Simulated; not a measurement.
Input file for the program: R-B3LYP-D3(BJ)/def2-TZVP on NaF.

Input:
```yaml
crystal:
  periodic: [false, false, false]
  atoms:
    - {symbol: Na, position_ang: [0.00000000, 0.00000000, 0.00000000]}
    - {symbol: F, position_ang: [0.00000000, 0.00000000, 2.11900000]}
basis:
  gaussian:
    orbitals: def2-TZVP
hamiltonian:
  xc: b3lyp
  dispersion: d3bj
relax: {f_tol: 0.003, max_steps: 120}
```

The log:

```
WARN dft: RAYON_NUM_THREADS=1 ignored (pool sized by the plan → 1); use --threads N
Functional definition: B3LYP
integrals: 0.01 GiB planned
433 factors; their error is unknown
mean field: 0.12 GiB planned
mean field evaluation 1: about -7131.3419 eV, gradient 5.2e1 eV
mean field evaluation 2: about -6914.5490 eV, gradient 2.4e2 eV
mean field evaluation 4: about -7135.5619 eV, gradient 4.7e0 eV
mean field evaluation 8: about -7135.6257 eV, gradient 8.1e-2 eV
mean field -7135.62571134 eV, -262.2294081908 hartree, gradient 9.1e-6 eV, S^2 0.000000; 0 other end points of the search recorded, 0 dependent functions left out
the calculation of the forces begins
reference -7135.62594832 eV, -262.2294168996 hartree; 10, 10 occupied and 53, 53 virtual orbitals, 433 factors
relax step   1: F+E_penalty+E_count = -7135.64016725 eV  Δ(F+E_penalty+E_count) = +0.000e0 eV  max|allowed force component| = 1.361e0 eV/Å  Δτ_max = 0.0000 Å  (26 SCF iters, accepted)
these checks for a lower state are left out or cut short: starts, cluster_reference, orbital_swaps, neighbouring_geometries, increment
integrals: 0.01 GiB planned
433 factors; their error is unknown
mean field: 0.12 GiB planned
mean field evaluation 16: about -7135.7032 eV, gradient 1.7e0 eV
mean field -7135.74369972 eV, -262.2337441840 hartree, gradient 1.2e-5 eV, S^2 0.000000; 0 other end points of the search recorded, 0 dependent functions left out
the calculation of the forces begins
reference -7135.74393805 eV, -262.2337529424 hartree; 10, 10 occupied and 53, 53 virtual orbitals, 433 factors
relax step   2: F+E_penalty+E_count = -7135.75820807 eV  Δ(F+E_penalty+E_count) = -1.180e-1 eV  max|allowed force component| = 7.553e-1 eV/Å  Δτ_max = 0.0543 Å  (29 SCF iters, accepted)
these checks for a lower state are left out or cut short: starts, cluster_reference, orbital_swaps, neighbouring_geometries, increment
integrals: 0.01 GiB planned
433 factors; their error is unknown
mean field: 0.12 GiB planned
mean field -7135.77357173 eV, -262.2348419600 hartree, gradient 1.3e-5 eV, S^2 0.000000; 0 other end points of the search recorded, 0 dependent functions left out
the calculation of the forces begins
reference -7135.77381204 eV, -262.2348507911 hartree; 10, 10 occupied and 53, 53 virtual orbitals, 433 factors
relax step   3: F+E_penalty+E_count = -7135.78812652 eV  Δ(F+E_penalty+E_count) = -2.992e-2 eV  max|allowed force component| = 3.001e-1 eV/Å  Δτ_max = 0.0545 Å  (28 SCF iters, accepted)
these checks for a lower state are left out or cut short: starts, cluster_reference, orbital_swaps, neighbouring_geometries, increment
integrals: 0.01 GiB planned
433 factors; their error is unknown
mean field: 0.12 GiB planned
mean field evaluation 32: about -7135.7445 eV, gradient 5.5e-1 eV
mean field -7135.77733467 eV, -262.2349802457 hartree, gradient 1.1e-5 eV, S^2 0.000000; 0 other end points of the search recorded, 0 dependent functions left out
the calculation of the forces begins
reference -7135.77757449 eV, -262.2349890586 hartree; 10, 10 occupied and 53, 53 virtual orbitals, 433 factors
relax step   4: F+E_penalty+E_count = -7135.79187943 eV  Δ(F+E_penalty+E_count) = -3.753e-3 eV  max|allowed force component| = 3.679e-4 eV/Å  Δτ_max = 0.0128 Å  (27 SCF iters, accepted)
integrals: 0.01 GiB planned
433 factors; their error is unknown
mean field: 0.12 GiB planned
mean field -7135.77733467 eV, -262.2349802457 hartree, gradient 1.0e-5 eV, S^2 0.000000; 1 other end points of the search recorded, 0 dependent functions left out
the calculation of the forces begins
reference -7135.77757449 eV, -262.2349890586 hartree; 10, 10 occupied and 53, 53 virtual orbitals, 433 factors
Total energy: -7135.79211924 eV, -262.2355235684 hartree
Atom 0 at    -0.000000     0.000000     0.095993 Å, force    -0.000000     0.000000     0.000368 eV/Å
Atom 1 at     0.000000    -0.000000     2.023007 Å, force    -0.000000    -0.000000    -0.000368 eV/Å
Dipole moment:    -0.000000    -0.000000    -1.628458 e Å
```

The run converged.

Cost: roughly 5 core-seconds.
